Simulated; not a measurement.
The input, for the program:

```yaml
crystal:
  periodic: [false, false, false]
  atoms:
    - {symbol: Ge, position_ang: [0.024333, -0.026482, 0.348537]}
    - {symbol: C, position_ang: [-0.140541, 0.035219, -1.628864]}
    - {symbol: H, position_ang: [-0.063921, 1.544561, 0.483954]}
    - {symbol: H, position_ang: [0.019188, -1.045949, -2.066892]}
    - {symbol: H, position_ang: [0.792290, 0.484988, -2.072310]}
    - {symbol: H, position_ang: [-0.826502, 0.505251, -2.053344]}
basis:
  gaussian: {orbitals: cc-pVDZ}
magnetization: {spin_polarized: false}
correlation: {method: ccsd, electrons: outside_noble_gas}
frozen_core: true
output: {forces: true}
```

```sh
$ dft run in.yaml --threads 1 --pin off --events-out ev --progress --plain --max-ram 2176MiB
```

Question: How does this run end?

Answer: Refused. The input was made wrong on purpose (unknown input key), so the run isn't a sound calculation of what was asked.
```
Error: YAML parse error: error: line 14 column 1: unknown field `frozen_core`, expected one of crystal, accuracy, basis, kpoints, hamiltonian, magnetization, projection, total_charge, correlation, batch, efield, external_charges, scf, relax, neb, saddle, md, ramp, phonons, dielectric, real_time, elastic, magnetic_configurations, gw, evaluate, workflow, output, checkpoint, execution
  --> <input>:14:1
   |
12 | magnetization: {spin_polarized: false}
13 | correlation: {method: ccsd, electrons: outside_noble_gas}
14 | frozen_core: true
   | ^ unknown field `frozen_core`, expected one of crystal, accuracy, basis, kpoints, hamiltonian, magnetization, projection, total_charge, correlation, batch, efield, external_charges, scf, relax, neb, saddle, md, ramp, phonons, dielectric, real_time, elastic, magnetic_configurations, gw, evaluate, workflow, output, checkpoint, execution
15 | output: {forces: true}
   |
```

Time and hardware: the CCSD/cc-pVDZ run behind this (6 atoms in its input) lasted 0.03 s of wall time on one thread of Arm Neoverse V1. The host was shared with other jobs. The program was a development build.
